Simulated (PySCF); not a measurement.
# r2SCAN/STO-3G run of CH3P (phosphethene)

Aim: the energy change on altering one bond length of CH3P (phosphethene) at r2SCAN/STO-3G, from 2 runs. The job is set up through a Python script.

The calculation is run with PySCF 2.14.0.

7 further runs of the same task are left out: 7 set aside as unsound or not needed.

## (1) Starting point

The species is CH3P (5 atoms), meant as a singlet with charge 0. As SMILES, `C=P`. Geometry: relaxed at GFN2-xTB.

Bond lengths: C1–P2 1.663 Å, C1–H3 1.078 Å, C1–H4 1.077 Å, P2–H5 1.408 Å. Angles: C1–P2–H5 97.7°, P2–C1–H3 119.7°, P2–C1–H4 124.4°, H3–C1–H4 115.8°.

## (2) A single-point energy at r2SCAN/STO-3G

The input, geometry.xyz:

```xyz
5

C     -0.215490    -0.492820     0.091040
P      0.745240     0.776720     0.571430
H     -0.319450    -1.355480     0.729180
H     -0.760850    -0.526780    -0.836820
H      0.550550     1.598360    -0.554830
```

The input, input.py:

```python
from pyscf import gto, dft

mol = gto.Mole()
mol.atom = 'geometry.xyz'
mol.verbose = 3
mol.basis = 'sto-3g'
mol.max_memory = 1860
mol.charge = 0
mol.build()

mf = dft.RKS(mol, xc='r2scan')
mf.grids.level = 5
mf.conv_tol = 1e-10
mf.kernel()
if not mf.converged:
    mf = mf.newton().run(mf.mo_coeff, mf.mo_occ)

e_tot = mf.e_tot
print(f'total energy: {e_tot:.8f} hartree')
```

Run with:

```
$ OMP_NUM_THREADS=1 python input.py
```

Output:

```text
converged SCF energy = -376.823335169552
total energy: -376.82333517 hartree
```

It took 5.1 s on 1 thread of Intel Xeon Platinum 8259CL at 2.50GHz (Skylake/Cascade Lake), shared host; peak memory 0.19 GiB.

## (3) The distorted shape

The input, start.xyz:

```xyz
5

C     -0.407649    -0.746745    -0.005044
P      0.745240     0.776720     0.571430
H     -0.511609    -1.609405     0.633096
H     -0.953009    -0.780705    -0.932904
H      0.550550     1.598360    -0.554830
```

The input, calc.py:

```python
from pyscf import gto, dft

mol = gto.Mole()
mol.atom = 'start.xyz'
mol.verbose = 4
mol.spin = 0
mol.basis = 'sto-3g'
mol.max_memory = 1860
mol.build()

mf = dft.RKS(mol, xc='r2scan')
mf.grids.level = 5
mf.conv_tol = 1e-10
mf.kernel()
if not mf.converged:
    mf = mf.newton().run(mf.mo_coeff, mf.mo_occ)

etot = mf.e_tot
print('E = %.10f Eh' % etot)
```

Run with:

```
$ OMP_NUM_THREADS=1 python calc.py
```

Output:

```text
PySCF version 2.14.0

[... 76 lines left out ...]
converged SCF energy = -376.763350694995
E = -376.7633506950 Eh
```

Wall time 6 s (1 thread of Intel Xeon Platinum 8259CL at 2.50GHz (Skylake/Cascade Lake), shared host); peak memory 0.19 GiB.

## (4) Summary of results

Level: r2SCAN/STO-3G.

| quantity | value |
| --- | --- |
| first shape: total energy | -376.82334 Eh |
| first shape: dipole moment | 0.40 D |
| first shape: HOMO energy | -4.06 eV |
| first shape: LUMO energy | 1.26 eV |
| first shape: HOMO–LUMO gap | 5.32 eV |
| distorted shape: total energy | -376.76335 Eh |
| distorted shape: dipole moment | 0.40 D |
| distorted shape: HOMO energy | -2.73 eV |
| distorted shape: LUMO energy | 0.21 eV |
| distorted shape: HOMO–LUMO gap | 2.94 eV |
| energy change with the C1–P2 bond stretched from 1.663 to 1.996 Å | 1.632 eV |

What this shows: With the C1–P2 bond stretched from 1.663 to 1.996 Å the energy rises by 1.63 eV (157 kJ/mol). The first shape isn't relaxed at this level, so the change isn't measured from a minimum. The minimal basis adds a large error of its own. Mulliken charges (first shape) run from -0.37 on C1 to +0.31 on P2. Mulliken charges (distorted shape) run from -0.29 on C1 to +0.25 on P2.
